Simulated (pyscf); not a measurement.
Hydrogen abstraction: `[SiH2][C]([Cl])([Cl])[Cl]` [doublet] + `[H][H]` -> `[SiH3][C]([Cl])([Cl])[Cl]` + `[H]` [doublet]

Gas phase, doublet surface, charge 0. Bonds broken: H6–H7. Bonds formed: Si5–H6. PySCF, gas phase, ωB97X-D3(BJ)/def2-SVP geometries.

Transition state (Å):

```xyz
9

Cl     1.3978     2.0061    -0.2181
C      0.5457     0.4477    -0.2226
Cl     1.6612    -0.8541     0.2386
Cl    -0.1246     0.1283    -1.8351
Si    -0.8875     0.5058     1.0397
H     -1.5825    -0.9201     0.9672
H     -2.0123    -2.0117     0.8268
H     -0.3079     0.7561     2.3853
H     -1.8229     1.5849     0.6272
```

One imaginary mode, 1083i cm⁻¹; descent along it reached the two sides named.

```tsv
bond	change	reactant side (Å)	saddle	product side
H6–H7	breaks	0.760	1.182	3.4
Si5–H6	forms	4.2	1.588	1.485
```

Electronic energies relative to the separated reactants (kcal/mol):

```json
[
 {"level": "ωB97X-D3(BJ)/def2-TZVP", "barrier": "14.7", "reaction energy": "+9.4", "reverse barrier": "5.3"},
 {"level": "PBE/def2-TZVP", "barrier": "13.9", "reaction energy": "+13.5", "reverse barrier": "0.4"},
 {"level": "r²SCAN/def2-TZVP", "barrier": "13.9", "reaction energy": "+14.5", "reverse barrier": "-0.5"},
 {"level": "B3LYP-D3(BJ)/def2-TZVP", "barrier": "14.4", "reaction energy": "+13.9", "reverse barrier": "0.6"},
 {"level": "PBE0-D3(BJ)/def2-TZVP", "barrier": "13.5", "reaction energy": "+11.4", "reverse barrier": "2.1"},
 {"level": "M06-2X/def2-TZVP", "barrier": "19.5", "reaction energy": "+13.4", "reverse barrier": "6.0"},
 {"level": "ωB97M-D3(BJ)/def2-TZVP", "barrier": "15.1", "reaction energy": "+9.8", "reverse barrier": "5.3"},
 {"level": "HF/def2-TZVP", "barrier": "20.0", "reaction energy": "+5.6", "reverse barrier": "14.4"}
]
```

With ωB97M-D3(BJ)/def2-TZVP energies and thermal terms (ideal gas, 1 atm, RRHO with modes under 100 cm⁻¹ raised to 100, one conformer, R ln 2 for chiral ones without a mode under 150 cm⁻¹), in kcal/mol:

```tsv
T (K)	ΔH‡	ΔG‡	ΔH	ΔG
298	13.0	20.6	+9.3	+11.4
600	12.7	28.5	+9.3	+13.5
900	13.0	36.3	+9.7	+15.5
1200	13.5	44.0	+10.3	+17.4
```

At r²SCAN this geometry lies under the product side: in single points on another level's saddle the reverse barrier vanishes, and the forward threshold there is about the reaction energy. •H₂Si–C(Cl)(Cl)–Cl lies 117.7 kcal/mol over its isomer •H₂C–Si(Cl)(Cl)–Cl (electronic energy, ωB97M-D3(BJ)/def2-TZVP). H₃Si–C(Cl)(Cl)–Cl lies 129.2 kcal/mol over its isomer H₃C–Si(Cl)(Cl)–Cl (electronic energy, ωB97M-D3(BJ)/def2-TZVP). One saddle was located; it need not be the lowest between these sides. The angle at the transferred H is 174°.
